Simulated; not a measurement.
C3H3N, SMILES `C[C]C#N` (charge 0, multiplicity 3).

Cartesian coordinates (Å):
SMILES: C[C]C#N
```xyz
7

C     -0.9505     0.2589    -0.1846
C      0.4365    -0.1211    -0.2942
C      1.6720    -0.4558    -0.3886
N      2.8330    -0.7710    -0.4781
H     -1.5731    -0.3137    -0.8798
H     -1.0880     1.3213    -0.4109
H     -1.3299     0.0813     0.8271
```
Charge 0, spin multiplicity 3.

**Question.** For this triplet, at the geometry shown (linear C–C–C–N skeleton), give the CASSCF energy and the corrected energy for frozen-core SC-NEVPT2@CASSCF(2e,2o)/cc-pVTZ // B3LYP-D3(BJ)/def2-TZVP run with an electronic-structure code.

**Answer.** 
CASSCF energy: -169.7291 Ha (equal to the ROHF energy, since a triplet in (2e,2o) is a single configuration)
corrected energy: -170.3873 Ha
